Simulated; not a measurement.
Born–Oppenheimer molecular dynamics of BClFH$_{2}$ (5 atoms, charge 0, multiplicity 2). It starts at the highest image of a converged band. Of that band: A vibrational analysis at the climbing image gives 2 clearly imaginary modes (747i, 67i cm⁻¹): a point of higher order. A lower path may pass nearby, or the ends, which weren't checked, may share the extra mode.

Level of theory: UKS B3LYP-D4/cc-pVDZ.

| Quantity | Value |
| --- | --- |
| ensemble | NVE (velocity Verlet) |
| time step | 0.5 fs |
| steps asked | 200 |
| starting velocities drawn for | 300 K |
| seed | 11566 |

First frame:

```xyz
5
Properties=species:S:1:pos:R:3
B -0.035 0.000 -0.047
H -0.016 0.000 1.496
F 1.119 0.000 -0.687
Cl -1.556 0.000 -0.929
H 0.021 0.000 2.417
```

Question: How far do the bonds stretch over the last three quarters of this one trajectory? (Pairs bonded in most of those frames.)

Answer: 
```csv
bond,mean (Å),spread (Å),shortest,longest
B1–H2,1.208,0.058,1.12,1.30
B1–F3,1.328,0.032,1.28,1.38
B1–Cl4,1.761,0.035,1.70,1.84
```

Mean temperature of the second half: 819 K. The conserved energy stayed within 0.22 meV per atom of its start (net change 0.054 meV per atom), so the integration is sound. The kinetic energy rose, since the run started high on the potential surface and went downhill. It ends in pieces (BClFH + H), so much of that is their flight and rotation, not heat. A run of 0.1 ps of so small a system gives no equilibrium averages.

Run time: 6.8 min on 1 thread of Arm Neoverse V1, with other jobs on the host, peak memory 0.13 GiB.
